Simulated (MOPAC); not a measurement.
**C2H5Al (SMILES C=[CH][AlH2]): PM6**

What is the adiabatic ionisation energy of C2H5Al at PM6? 

The results are computed with MOPAC 23.2.5.

9 further runs of the same task are left out: 9 set aside as unsound or not needed.

## Step 1: Starting point

C2H5Al has 8 atoms, charge 0, and is taken as a singlet. As SMILES, `C=[CH][AlH2]`. All atoms were displaced at random from a relaxed shape. The run starts from this shape.

Bond lengths: C1–C2 1.357 Å, C2–Al3 1.922 Å, C1–H4 1.090 Å, C1–H5 1.089 Å, C2–H6 1.077 Å, Al3–H7 1.590 Å, Al3–H8 1.583 Å. Angles: C1–C2–Al3 118.9°, C1–C2–H6 116.1°, Al3–C2–H6 125.0°, C2–C1–H4 122.2°, C2–C1–H5 123.1°, C2–Al3–H7 121.6°, C2–Al3–H8 117.3°, H4–C1–H5 114.6°, H7–Al3–H8 121.1°.

## Step 2: A structure relaxation at PM6

File calc.mop:

```
PM6 DISP GNORM=0.05 SINGLET CYCLES=300 PRECISE GRADIENTS AUX(PRECISION=6) T=10M THREADS=1
C2H5Al charge 0
C=[CH][AlH2]
C     -1.041366     0.819152    -0.338223
C      0.212290     0.642184     0.150161
Al     0.927118    -1.139065     0.252920
H     -1.647761    -0.011924    -0.697923
H     -1.509742     1.797887    -0.434583
H      0.735933     1.535472     0.445705
H      2.378887    -1.421056     0.837605
H     -0.001680    -2.323750    -0.237622
```

Run with:

```sh
$ mopac calc.mop
```

calc.out:

```text
MOPAC v23.2.5
PM6 CALCULATION RESULTS
[...]
 *  GNORM      - EXIT WHEN GRADIENT NORM DROPS BELOW 0.050
[...]
           Empirical Formula: C2 H5 Al  =     8 atoms
      MOLECULAR POINT GROUP   :   Cs
[...]
 CYCLE:     1 TIME:   0.004 TIME LEFT: 10.00M  GRAD.:    80.113 HEAT:  75.46714
[...]
 CYCLE:    37 TIME:   0.000 TIME LEFT: 10.00M  GRAD.:     0.016 HEAT:  72.81189
[...]
     SCF FIELD WAS ACHIEVED
[...]
                              SUM =         72.80563 KCAL/MOL = FINAL HEAT OF FORMATION
          TOTAL ENERGY            =       -361.10760 EV
          ELECTRONIC ENERGY       =      -1032.02149 EV
          CORE-CORE REPULSION     =        670.91389 EV
          COSMO AREA              =        108.89 SQUARE ANGSTROMS
          COSMO VOLUME            =         96.30 CUBIC ANGSTROMS
          GRADIENT NORM           =          0.01581          =       0.00559 PER ATOM
          IONIZATION POTENTIAL    =         10.504132 EV
          HOMO LUMO ENERGIES (EV) =        -10.504  0.462
          NO. OF FILLED LEVELS    =          8
          MOLECULAR WEIGHT        =         56.0430         POINT GROUP:  Cs
[...]
                             CARTESIAN COORDINATES
   1    C       -1.031805597     0.810965954    -0.343580202
   2    C        0.192192421     0.648335137     0.141979319
   3   Al        0.915876896    -1.138525973     0.253663830
   4    H       -1.685589870     0.021781470    -0.693735140
   5    H       -1.498105327     1.786668654    -0.433818183
   6    H        0.831334949     1.451255573     0.487558004
   7    H        2.360908697    -1.334085100     0.823858617
   8    H        0.041624958    -2.344755843    -0.227792549
           Empirical Formula: C2 H5 Al  =     8 atoms
      MOLECULAR POINT GROUP   :   Cs
[...]
              NET ATOMIC CHARGES AND DIPOLE CONTRIBUTIONS
  ATOM NO.   TYPE          CHARGE      No. of ELECS.   s-Pop       p-Pop       d-Pop
    1          C          -0.234783        4.2348     1.11411     3.12067
    2          C          -0.381833        4.3818     1.15835     3.22348
    3         Al           0.378945        2.6211     1.06791     1.52228     0.03086
    4          H           0.134977        0.8650     0.86502
    5          H           0.125602        0.8744     0.87440
    6          H           0.149531        0.8505     0.85047
    7          H          -0.086501        1.0865     1.08650
    8          H          -0.085938        1.0859     1.08594
 DIPOLE           X         Y         Z       TOTAL
 POINT-CHG.     0.081    -0.519    -0.021     0.526
 HYBRID        -0.262     0.505    -0.055     0.572
 SUM           -0.182    -0.014    -0.076     0.198
[...]
 * JOB ENDED NORMALLY *
[...]
```

Wall time 0.12 s (1 thread of Arm Neoverse V2, shared host).

Steps, from the record of the run:

```csv
step,energy from the first frame kept (eV),largest force (eV/Å)
0,0.0000,2.6378
2,-0.0576,1.3308
4,-0.1023,0.2465
6,-0.1096,0.1645
8,-0.1127,0.1047
10,-0.1137,0.0429
12,-0.1143,0.0989
14,-0.1146,0.0392
16,-0.1149,0.0267
18,-0.1150,0.0180
20,-0.1151,0.0092
22,-0.1151,0.0073
24,-0.1151,0.0024
26,-0.1151,0.0015
28,-0.1151,0.0031
30,-0.1151,0.0064
32,-0.1151,0.0148
34,-0.1151,0.0037
36,-0.1151,0.0004
```

After the run. Bond lengths: C1–C2 1.327 Å, C2–Al3 1.931 Å, C1–H4 1.083 Å, C1–H5 1.085 Å, C2–H6 1.083 Å, Al3–H7 1.566 Å, Al3–H8 1.566 Å. Angles: C1–C2–Al3 118.7°, C1–C2–H6 124.8°, Al3–C2–H6 116.5°, C2–C1–H4 125.9°, C2–C1–H5 122.5°, C2–Al3–H7 118.8°, C2–Al3–H8 119.1°, H4–C1–H5 111.6°, H7–Al3–H8 122.1°.

## Step 3: The doublet cation: a geometry optimisation at PM6

File input.mop:

```
PM6 CHARGE=1 UHF DOUBLET CYCLES=300 GNORM=0.05 DISP AUX(PRECISION=6) THREADS=1
PM6 optimise

C -1.031806 1 0.810966 1 -0.343580 1
C 0.192192 1 0.648335 1 0.141979 1
Al 0.915877 1 -1.138526 1 0.253664 1
H -1.685590 1 0.021781 1 -0.693735 1
H -1.498105 1 1.786669 1 -0.433818 1
H 0.831335 1 1.451256 1 0.487558 1
H 2.360909 1 -1.334085 1 0.823859 1
H 0.041625 1 -2.344756 1 -0.227793 1
```

Run with:

```sh
$ mopac input.mop
```

input.out, cut to the lines that bear on the results:

```text
MOPAC v23.2.5
PM6 CALCULATION RESULTS
[...]
 *  GNORM      - EXIT WHEN GRADIENT NORM DROPS BELOW 0.050
[...]
           Empirical Formula: C2 H5 Al  =     8 atoms
      MOLECULAR POINT GROUP   :   Cs
[...]
 CYCLE:     1 TIME:   0.008 TIME LEFT:  2.00D  GRAD.:   198.291 HEAT:  307.4002
[...]
 CYCLE:    70 TIME:   0.000 TIME LEFT:  2.00D  GRAD.:     0.035 HEAT:  278.1039
[...]
     SCF FIELD WAS ACHIEVED
[...]
     *    WARNING - An energy term is incorrect or missing!
     *    FINAL HEAT OF FORMATION     =    278.10388 KCAL/MOL
     *    SUM OF CONTRIBUTIONS TO HoF =    278.08112 KCAL/MOL
     *                     DIFFERENCE =      0.02276 KCAL/MOL
          TOTAL ENERGY            =       -352.20602 EV
          ELECTRONIC ENERGY       =      -1016.95213 EV
          CORE-CORE REPULSION     =        664.74612 EV
          COSMO AREA              =        109.86 SQUARE ANGSTROMS
          COSMO VOLUME            =         97.45 CUBIC ANGSTROMS
          GRADIENT NORM           =          0.03534          =       0.01250 PER ATOM
          IONIZATION POTENTIAL    =         15.729354 EV
          ALPHA SOMO LUMO (EV)    =        -15.729 -6.122
          BETA  SOMO LUMO (EV)    =        -16.937 -7.142
          NO. OF ALPHA ELECTRONS  =          8
[...]
                             CARTESIAN COORDINATES
[...]
              NET ATOMIC CHARGES AND DIPOLE CONTRIBUTIONS
  ATOM NO.   TYPE          CHARGE      No. of ELECS.   s-Pop       p-Pop       d-Pop
    1          C          -0.055700        4.0557     1.15654     2.89916
    2          C          -0.235562        4.2356     1.21531     3.02025
    3         Al           0.616762        2.3832     1.09414     1.25891     0.03019
    4          H           0.217725        0.7823     0.78227
    5          H           0.226099        0.7739     0.77390
    6          H           0.247375        0.7526     0.75263
    7          H          -0.007640        1.0076     1.00764
    8          H          -0.009058        1.0091     1.00906
 DIPOLE           X         Y         Z       TOTAL
 POINT-CHG.    -0.516     0.336    -0.754     0.974
 HYBRID        -0.343     0.736     0.042     0.814
 SUM           -0.859     1.072    -0.712     1.548
[...]
                    (S**2)  =    0.755210
[...]
 * JOB ENDED NORMALLY *
[...]
```

Run time: 0.22 s. Hardware: 1 thread of Arm Neoverse V2, shared host.

The path in brief:

```csv
step,energy from the first frame kept (eV),largest force (eV/Å)
0,0.0000,6.3431
3,-0.6003,4.0080
6,-0.8059,0.9639
9,-0.8713,0.2042
12,-0.9359,0.6996
15,-1.1130,0.8009
18,-1.2067,0.6058
21,-1.2234,0.1696
24,-1.2282,0.0427
27,-1.2299,0.1024
30,-1.2317,0.0738
33,-1.2350,0.0743
36,-1.2404,0.8772
39,-1.2483,0.1757
42,-1.2552,0.2505
45,-1.2582,0.1768
48,-1.2633,0.1877
51,-1.2671,0.0590
54,-1.2679,0.0345
57,-1.2693,0.0759
60,-1.2703,0.0341
63,-1.2704,0.0197
66,-1.2704,0.0050
69,-1.2704,0.0010
```

After the run. Bond lengths: C1–C2 1.325 Å, C2–Al3 2.075 Å, C1–H4 1.101 Å, C1–H5 1.109 Å, C2–H6 1.083 Å, Al3–H7 1.554 Å, Al3–H8 1.555 Å. Angles: C1–C2–Al3 110.0°, C1–C2–H6 140.1°, Al3–C2–H6 109.1°, C2–C1–H4 126.1°, C2–C1–H5 122.3°, C2–Al3–H7 109.0°, C2–Al3–H8 108.4°, H4–C1–H5 111.6°, H7–Al3–H8 142.6°.

## Step 4: Results

At PM6:

| quantity | value |
| --- | --- |
| run 1, PM6: total energy at the end | -13.27046 Eh |
| run 1, PM6: dipole moment | 0.20 D |
| run 1, PM6: HOMO energy | -10.50 eV |
| run 1, PM6: LUMO energy | 0.46 eV |
| run 1, PM6: HOMO–LUMO gap | 10.97 eV |
| run 1, PM6: heat of formation | 72.8 kcal/mol |
| doublet cation: total energy at the end | -12.94333 Eh |
| doublet cation: HOMO energy (over α and β) | -15.73 eV |
| doublet cation: LUMO energy (over α and β) | -7.14 eV |
| doublet cation: heat of formation | 278.1 kcal/mol |
| doublet cation: ⟨S²⟩ | 0.755 |
| adiabatic ionisation energy (to the doublet cation, no zero-point term) | 8.902 eV |

**Reading.** The adiabatic ionisation energy (to the doublet cation, no zero-point term) is 8.90 eV (859 kJ/mol). The optimisation (run 1, PM6) took 36 steps and changed the energy by -0.115 eV. The optimisation (doublet cation) took 69 steps and changed the energy by -1.270 eV.
